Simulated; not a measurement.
# Al2H5N: the cost of one run

All numbers are computed with an electronic-structure code, driven from Python. The levels of theory stand in the script.

## Step 1: Starting point

Bond lengths: Al1–N2 1.865 Å, N2–Al3 1.898 Å, Al1–H4 1.545 Å, Al1–H5 1.651 Å, N2–H6 1.058 Å, Al3–H7 1.626 Å, Al3–H8 1.542 Å. Angles: Al1–N2–Al3 104.5°, Al1–N2–H6 106.5°, Al3–N2–H6 108.3°, N2–Al1–H4 120.0°, N2–Al1–H5 118.3°, H4–Al1–H5 112.0°, N2–Al3–H7 118.1°, N2–Al3–H8 120.3°, H7–Al3–H8 114.6°.

No structure file is read: the coordinates are typed or built in the script.

## Step 2: The script

Input file run_basis.py:

```python
import argparse

import dft

parser = argparse.ArgumentParser(description="Basis-set convergence for Al2H5N.")
parser.add_argument("--xc", required=True, help="exchange-correlation functional")
args = parser.parse_args()

geometry_ang = [
    ("Al", [-0.808, 0.8635, -0.7053]),
    ("N", [0.2311, 0.6124, 0.8228]),
    ("Al", [0.8494, -1.1765, 0.6883]),
    ("H", [-1.911, -0.1569, -1.0663]),
    ("H", [-1.2324, 2.4046, -1.1175]),
    ("H", [1.064, 1.2589, 0.7296]),
    ("H", [1.9947, -1.511, -0.4158]),
    ("H", [-0.0956, -2.3521, 1.0084]),
]
al2h5n = dft.Crystal.molecule()
for symbol, xyz in geometry_ang:
    al2h5n = al2h5n.atom(symbol, xyz)

model = al2h5n.calculation().functional(args.xc)

energies = {}
for basis in ["cc-pVDZ", "cc-pVTZ"]:
    r = model.basis(gaussian=basis).run().report
    size = r["n_frozen"] + r["n_occupied"][0] + r["n_virtual"][0]
    energies[basis] = (r["reference_energy_ev"] / 27.211386246, r["free_energy_ev"] / 27.211386246)
    print(f"{basis:14s} {size:4d} orbitals  reference {energies[basis][0]:14.6f} Ha  total {energies[basis][1]:14.6f} Ha")

last = energies["cc-pVTZ"][1]
for basis, (_, total) in energies.items():
    print(f"{basis:14s} lies {27.211386 * (total - last):9.4f} eV above cc-pVTZ")
```

## Step 3: What the engine is handed

The engine receives this input (first run):

```yaml
crystal:
  periodic: [false, false, false]
  atoms:
    - { symbol: Al, position_ang: [-0.808, 0.8635, -0.7053] }
    - { symbol: "N", position_ang: [0.2311, 0.6124, 0.8228] }
    - { symbol: Al, position_ang: [0.8494, -1.1765, 0.6883] }
    - { symbol: H, position_ang: [-1.911, -0.1569, -1.0663] }
    - { symbol: H, position_ang: [-1.2324, 2.4046, -1.1175] }
    - { symbol: H, position_ang: [1.064, 1.2589, 0.7296] }
    - { symbol: H, position_ang: [1.9947, -1.511, -0.4158] }
    - { symbol: H, position_ang: [-0.0956, -2.3521, 1.0084] }
basis:
  gaussian:
    orbitals: cc-pVDZ
hamiltonian:
  xc: pbe0
```

## Step 4: Running it

The run is started by

```bash
> python run_basis.py --xc pbe0
```

Q: Estimate wall time and peak memory on 1 thread of Intel Xeon 6975P-C (Granite Rapids), shared host.

About 3.7 s, with a peak of 0.38 GiB.
